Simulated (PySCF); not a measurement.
Species: cyanoallene, C₄H₃N.
Cartesian coordinates in Å at the GFN2-xTB, normal-mode sample at 600 K level; atoms count from 1:
```xyz
8
C4H3N angstrom
C     -1.5902   -0.3259   -0.0816
C     -0.4236    0.3598    0.1656
C      0.8594    0.6122   -0.0713
C      1.8308   -0.3534    0.0361
N      2.6356   -1.1849   -0.0695
H     -2.1946   -0.4976   -0.9511
H     -2.2192   -0.5290    0.7981
H      1.3623    1.6798   -0.0444
```

Computed, not measured: PySCF 2.14.0, density-fitted response routines, TDDFT wB97X-D/def2-SVPD, vertical, gas phase, core orbitals frozen in the response. The geometry is no minimum: it is one classical normal-mode sample at 600 K about the GFN2-xTB minimum, 0.78 eV above it at that level.

Transition dipole moments from the ground state, in atomic units and in the frame of the coordinates above (overall signs are arbitrary), for the states with f of 0.002 or more among the lowest 5:

```csv
state,E (eV),μx,μy,μz
S1,4.745,-0.355,-0.108,-0.054
S2,5.265,0.255,-0.010,-0.067
S3,5.934,-1.294,0.188,0.195
S4,6.132,0.631,-0.109,-0.123
S5,6.913,-1.411,-0.645,-0.082
```

(1) Work out the oscillator strengths.

(2) Which bond between heavy atoms lies closest to the direction of the S5 transition dipole?

(3) What angle do the transition dipoles of S3 and S4 make?

(4) What peak molar absorption coefficient would the strongest computed level give as a lone Gaussian band 0.4 eV wide at half height?

Results:

(1) f = (2/3) ΔE |μ|² with ΔE in hartree (27.2114 eV).

```
state  |μ|² (au)  |μ| (D)      f
   S1      0.141     0.95  0.016
   S2      0.069     0.67  0.009
   S3      1.749     3.36  0.254
   S4      0.425     1.66  0.064
   S5      2.413     3.95  0.409
```

(2) C1–C2, at 9° from it; next C2–C3 at 19°.

(3) |cos θ| = |μa·μb| / (|μa| |μb|) = 1.00, so θ ≈ 3° (taken between 0 and 90°, since the signs are arbitrary).

(4) ε(max) = 2.175×10⁸ f / FWHM, with the width in cm⁻¹. S5: 2.175×10⁸ × 0.4087 / 3226 ≈ 28000 L mol⁻¹ cm⁻¹.

The run took 6.7 s on one thread, Arm Neoverse V1 (shared host).
